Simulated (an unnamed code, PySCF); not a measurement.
Breaking the Al1–H2 bond in AlH3 (SMILES [AlH3]) (multiplicity 1 held, fragments rigid). Energies count from the point at 1.580 Å.
Geometry at that point (charge 0, multiplicity 1):
```xyz
4

Al     0.0000     0.0000     0.0000
H      1.5733    -0.1462    -0.0016
H     -0.9132    -1.2895     0.0010
H     -0.6601     1.4356     0.0006
```

| level | energy at R = 5.056 Å (eV) | cost |
|---|---|---|
| R-HF/3-21G | 7.004 | - |
| R-HF/6-31G* | 7.006 | - |
| U-HF/cc-pV(T+d)Z | 2.954 | - |
| U-r2SCAN/cc-pV(T+d)Z | 3.637 | - |
| U-B3LYP/cc-pV(T+d)Z | 3.772 | - |
| R-MP2/6-31G* | 4.874 | - |
| R-MP2/cc-pV(T+d)Z | 5.247 | - |
| R-CCSD/cc-pV(T+d)Z | 4.068 | - |
| R-CCSD(T)/cc-pV(T+d)Z | 3.456 | ×3 |
| R-CCSDT/cc-pV(T+d)Z | 3.802 | - |
| R-CCSDT(Q)/cc-pV(T+d)Z | 3.767 | ×50 |
| SC-NEVPT2 on CASSCF(2,2)/cc-pV(T+d)Z | 3.628 | - |
| FIC-MRCISD on CASSCF(2,2)/cc-pV(T+d)Z | 3.762 | - |
| FIC-MRCISD+Q on CASSCF(2,2)/cc-pV(T+d)Z | 3.789 | - |

The rows run from 2.954 (U-HF/cc-pV(T+d)Z) to 7.006 eV (R-HF/6-31G*). In cc-pV(T+d)Z the value moves R-MP2 5.247, R-CCSD 4.068, R-CCSD(T) 3.456, a shift of -1.791 from R-MP2 to R-CCSD(T). At this long bond R-CCSD ends too high and R-CCSD(T) too low (R-CCSDT gives 3.802 and FIC-MRCISD+Q 3.789 eV), which is a failure of these methods on a closed-shell reference and not the bond's true energy.

Restricted levels (R-, RO-) in cc, def2 and unpolarised 6-31G sets keep to the state of the molecule at rest. U- levels take the lowest unrestricted solution at each point, which mixes spins at long bonds. Active spaces are followed from a long bond inwards. Curves can end on different states.

Frozen-core correlation. Rows in 3-21G, 6-31G* carry no dispersion term and start afresh at each structure (6-31G* with six Cartesian d functions). MP2/6-31G* freezes PySCF's default core.

Doubts at one or more of the structures used: a restricted determinant that unrestricted orbitals would lower (R-HF/3-21G, R-HF/6-31G*, R-MP2/6-31G*, R-MP2/cc-pV(T+d)Z, R-CCSD/cc-pV(T+d)Z, R-CCSD(T)/cc-pV(T+d)Z, R-CCSDT/cc-pV(T+d)Z, R-CCSDT(Q)/cc-pV(T+d)Z); a spin-contaminated determinant (U-HF/cc-pV(T+d)Z, U-r2SCAN/cc-pV(T+d)Z, U-B3LYP/cc-pV(T+d)Z); other coupled-cluster roots lie near (R-CCSD/cc-pV(T+d)Z, R-CCSD(T)/cc-pV(T+d)Z, R-CCSDT/cc-pV(T+d)Z, R-CCSDT(Q)/cc-pV(T+d)Z); T1 above 0.05 (R-CCSD/cc-pV(T+d)Z, R-CCSD(T)/cc-pV(T+d)Z, R-CCSDT/cc-pV(T+d)Z, R-CCSDT(Q)/cc-pV(T+d)Z).

Codes used: unnamed code; PySCF for 3-21G rows, 6-31G* rows. Each number belongs to the level named beside it.

Costs are rough ratios of core time to R-PBE/cc-pV(T+d)Z (about 0.9 s over the structures, on one shared machine); a dash marks a level with no comparable run of its own.
